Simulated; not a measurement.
Born–Oppenheimer molecular dynamics of F$_{2}$H$_{2}$Si (5 atoms, charge 0, multiplicity 1). It starts at the highest image of a converged band. Of that band: Neighbouring images differ by up to 1.8 eV, so the band resolves the path poorly. A vibrational analysis at the climbing image gives one clearly imaginary mode, 1212i cm⁻¹: a first-order saddle point.

Computed with RKS B3LYP-D4/def2-SVP.

```json
{
  "ensemble": "NVE (velocity Verlet)",
  "time step": "0.5 fs",
  "steps asked": "200",
  "starting velocities drawn for": "100 K",
  "seed": "10782"
}
```

First frame:

```xyz
5
Properties=species:S:1:pos:R:3
Si 0.199 -0.054 -0.394
F 0.921 0.020 1.424
H 1.612 0.050 0.492
F -0.755 1.267 -0.433
H -0.795 -1.177 -0.252
```

Question: What does the run give?

Answer: All steps were run.

```
steps done                                               : 200
time covered                                             : 100 fs
mean temperature over the second half                    : 4136 K
spread of the potential energy over the second half      : 134.3 meV per atom
mean potential energy of the second half above the start : -313.4 meV per atom
```

The conserved energy stayed within 1.7 meV per atom of its start (net change -0.055 meV per atom), so the integration is sound. The kinetic energy rose, since the run started high on the potential surface and went downhill. A run of 0.1 ps of so small a system gives no equilibrium averages. The orbitals stay closed-shell, which can raise the energy where a bond breaks towards radicals; this wasn't checked here.

Question: What happens to the structure?

Answer: Between its relaxed ends the band would form F2–H3 and break Si1–F2, Si1–H3. These pairs go: F2–H3 1.16 → 2.74 Å, Si1–F2 1.96 → 1.77 Å, Si1–H3 1.67 → 1.35 Å. In the last frame they stand as before the step (other bonds may differ from the relaxed reactants and products). These pairs come and go: their bonding changes 6 times, last at 64 of 100 fs, so the outcome isn't settled. It ends as one piece, F2H2Si. Pairs count as bonded within 1.25 times the sum of covalent radii (0.12 Å more for H–H). The details hang on the random start.

Question: How do temperature and energy run in time?

Answer: 
| time (fs) | T (K) | potential energy less start (eV) | conserved less start (meV/atom) |
| --- | --- | --- | --- |
| 0.0 | 100 | 0.000 | 0.00 |
| 8.0 | 275 | -0.068 | 0.06 |
| 16.0 | 5139 | -1.955 | -0.31 |
| 24.0 | 5917 | -2.257 | -0.32 |
| 32.0 | 3190 | -1.202 | -0.76 |
| 40.0 | 5429 | -2.069 | -0.40 |
| 48.0 | 4980 | -1.894 | -0.30 |
| 56.0 | 4562 | -1.735 | -0.90 |
| 64.0 | 4245 | -1.608 | -0.19 |
| 72.0 | 2476 | -0.922 | -0.07 |
| 80.0 | 7842 | -3.006 | -0.69 |
| 88.0 | 2934 | -1.101 | -0.46 |
| 96.0 | 3128 | -1.177 | -0.60 |

The run took 3.2 min on 1 thread of Arm Neoverse V2, on a shared host, peak memory 0.099 GiB.
